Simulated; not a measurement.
A run for the program: R-PBE/def2-TZVPPD on C3H6 (SMILES C=CC) with ghost functions, monomers drawn apart or pushed together. Files ending in .json are basis or fitting sets from the Basis Set Exchange.

Input:
```yaml
crystal:
  periodic: [false, false, false]
  atoms:
    - {symbol: C, position_ang: [-1.27426936, -0.37242693, 4.57449943]}
    - {symbol: C, position_ang: [0.04506834, -0.46871987, 4.67348214]}
    - {symbol: C, position_ang: [1.00594261, 0.66571042, 4.51497006]}
    - {symbol: H, position_ang: [-1.75882231, 0.57454672, 4.36466517]}
    - {symbol: H, position_ang: [-1.91750063, -1.23434230, 4.69644348]}
    - {symbol: H, position_ang: [0.48520439, -1.44067733, 4.88158561]}
    - {symbol: H, position_ang: [1.69342774, 0.48195990, 3.68425235]}
    - {symbol: H, position_ang: [0.48595182, 1.60579397, 4.32681356]}
    - {symbol: H, position_ang: [1.62098389, 0.78716854, 5.41110905]}
basis:
  gaussian:
    orbitals: def2-TZVPPD.json
    ghost_atoms:
      - {symbol: C, position_ang: [0.47675239, -0.54246415, 0.48546450]}
      - {symbol: C, position_ang: [-0.53375043, 0.59854196, 0.54134435]}
      - {symbol: H, position_ang: [0.24210335, -1.24153954, -0.31987256]}
      - {symbol: H, position_ang: [0.48220180, -1.10433309, 1.42064366]}
      - {symbol: H, position_ang: [1.48864873, -0.16966956, 0.31235337]}
      - {symbol: H, position_ang: [-0.55737082, 1.15637557, -0.39714148]}
      - {symbol: H, position_ang: [-0.29154465, 1.30228638, 1.33928342]}
      - {symbol: H, position_ang: [-1.54106553, 0.22406547, 0.73196965]}
hamiltonian:
  xc: {name: PBE}
scf: {lower_state_search: off}
```

**Question.** What total energy does the run end on?

**Answer.** -117.7789 hartree.
